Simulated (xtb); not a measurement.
xtb input:

```bash
xtb mol.xyz --gfn 2 --sp --chrg 0 --uhf 0
```
mol.xyz:
```
9

C      0.00214948     0.86797098     0.00149051
C      0.75058129    -0.43583539    -0.00746307
C     -0.75273077    -0.43213559     0.00597256
H      0.01171755     1.45362880     0.91078734
H     -0.00451006     1.45678848    -0.90578946
H      1.25028356    -0.72912596    -0.92080071
H      1.26651116    -0.73228564     0.89577609
H     -1.25388730    -0.72608269     0.91830178
H     -1.27011491    -0.72292301    -0.89827503
```

What final total energy does it print?

-9.44807 Eh (GFN2-xTB).
